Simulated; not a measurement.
Gas-phase electronic energies from the program, PBE0-D4/def2-TZVP geometries. CCSD(T)/CBS is the MP2 limit (def2-TZVPP, def2-QZVPP) plus CCSD(T) − MP2 in def2-TZVPP, frozen cores. This one scheme is used for every species. DFT in def2-TZVPP. One conformer a species, not always the lowest.

Consider the hydrogenolysis of a C–N bond: `CSC(N)N` + H₂ → `CSCN` + NH₃.

`CSC(N)N`:

Z-matrix (Å, degrees):
```
C
S 1 1.797
H 1 1.090 2 107.5
H 1 1.093 2 111.1 3 -118.3
H 1 1.092 2 111.8 3 118.7
C 2 1.867 1 100.6 3 174.6
N 6 1.434 2 108.8 1 -174.8
N 6 1.429 2 114.6 1 61.3
H 6 1.094 2 105.8 1 -57.8
H 7 1.013 6 110.7 2 -71.4
H 7 1.012 6 110.6 2 48.0
H 8 1.010 6 111.3 2 -71.7
H 8 1.014 6 110.9 2 48.3
```

H₂:

Z-matrix (Å, degrees):
```
H
H 1 0.746
```

`CSCN`:

Z-matrix (Å, degrees):
```
C
S 1 1.796
H 1 1.092 2 111.7
H 1 1.092 2 111.2 3 123.1
H 1 1.090 2 107.2 3 -118.3
C 2 1.826 1 99.8 3 -63.0
N 6 1.434 2 118.1 1 66.8
H 6 1.093 2 108.1 1 -57.6
H 6 1.092 2 103.9 1 -171.5
H 7 1.011 6 111.6 2 -67.4
H 7 1.012 6 111.0 2 52.9
```

NH₃:

Cartesian coordinates in Å:
```
N -0.234 -0.145 -0.059
H 0.082 -0.312 0.888
H 0.529 -0.396 -0.675
H -0.377 0.853 -0.154
```

| level | ΔE (kJ/mol) |
| --- | --- |
| revPBE-D4 | -67.9 |
| BLYP-D4 | -74.4 |
| ωB97M-V | -80.2 |
| CCSD(T)/def2-SVP | -73.0 |

Question: What does CCSD(T)/CBS give? (Estimate.)

Answer: The calculation gave: -81.5 kJ/mol. The listed levels differ from it by 13.6, 7.1, 1.3, 8.5 kJ/mol.

Largest T1 diagnostic among the species: 0.011.

At CCSD(T), def2-SVP lies +8.5 kJ/mol from the extrapolated value and def2-TZVPP +0.4 kJ/mol. From PBE to PBE0 (25 % exact exchange), in def2-TZVPP and without D4, ΔE moves by −4.5 kJ/mol.

CCSD(T)/CBS has its own doubt, a few kJ/mol and more with outer-core shells, so smaller differences from it don't rank the levels.

Wall times of runs on species here (2 to 13 atoms): BLYP-D4/def2-TZVPP single point (4 runs), 0.1 to 3.1 s each; PBE0-D4/def2-TZVPP single point (4 runs), 0.05 to 4 s each; CCSD(T)/def2-SVP single point (4 runs), 0.1 to 8.5 s each; wB97M-V/def2-TZVPP single point (4 runs), 0.15 to 16 s each; MP2/def2-QZVPP single point (2 runs), 31 to 34 s each; CCSD(T)/def2-TZVPP single point (4 runs), 0.1 s to 7.8 min each. They ran on 2 to 4 threads of AMD EPYC 7R13 or Arm Neoverse V1 (where recorded). Some hosts were shared, so the times are rough. The program was a development build.
